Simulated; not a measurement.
Structure relaxation of B2Cl

These are results of an electronic-structure code, DFT PBE, scalar-relativistic, plane waves, PAW, not measurements. Cutoff 420 eV, Γ-centred k mesh, Gaussian smearing, no spin polarisation in the final step.

The start puts B2Cl on the anti-rutile structure type (P4_2/mnm, No. 136), with Cl in place of Ti, B in place of O, at a guessed volume.

```xyz
6
Lattice="5.0426 0.0000 0.0000 0.0000 5.0426 0.0000 0.0000 0.0000 3.2480" Properties=species:S:1:pos:R:3 pbc="T T T"
B     1.5430    1.5430    0.0000
B     0.9783    4.0644    1.6240
B     3.4996    3.4996    0.0000
B     4.0644    0.9783    1.6240
Cl    0.0000    0.0000    0.0000
Cl    2.5213    2.5213    1.6240
```

Cell and atoms relax at zero pressure; the relaxation can't lower the symmetry of the start. After a coarse first stage the cell is made exact in the group found at 0.06 Å.

The zero of energy is the elements' standard structures at the same level (Cl₂ as a molecule); no fitted shifts are applied.

**Question.** Which crystal results?

**Answer.** It keeps P4_2/mnm (No. 136). The result has the rutile structure. Conventional cell: a = 5.346 Å, c = 2.907 Å. B has 1 Cl at 2.09 Å and 2 Cl at 2.23 Å; Cl has 2 B at 2.09 Å and 4 B at 2.23 Å.

Space group P4_2/mnm (No. 136). a = 5.346 Å, b = 5.346 Å, c = 2.907 Å, α = 90.00°, β = 90.00°, γ = 90.00°
```json
{"atom": "B", "site": "4f", "symmetry": "m.2m", "x": "0.2769", "y": "0.2769", "z": "0.0000"}
{"atom": "Cl", "site": "2a", "symmetry": "m.mm", "x": "0.0000", "y": "0.0000", "z": "0.0000"}
```

**Question.** What are its volume, energy, density and gap?

**Answer.** The volume per atom is 13.85 Å³. The density is 2.28 g/cm³, the energy over the elements is 2.72 eV/atom and the gap on the 8×8×14 mesh is 0 eV (a metal).

The final run used a 8×8×14 mesh on its 6-atom cell and 0.10 eV smearing. The k mesh leaves about 4 meV/atom of noise in metals. A later test with randomly moved atoms lowered the energy by 2654 meV/atom on a coarse mesh, so it isn't stable against such moves and is likely a saddle point held by symmetry.

Cost: 6 runs of about 14 core-minutes in all, on Intel Xeon Processor @ 2.70GHz (shared hosts).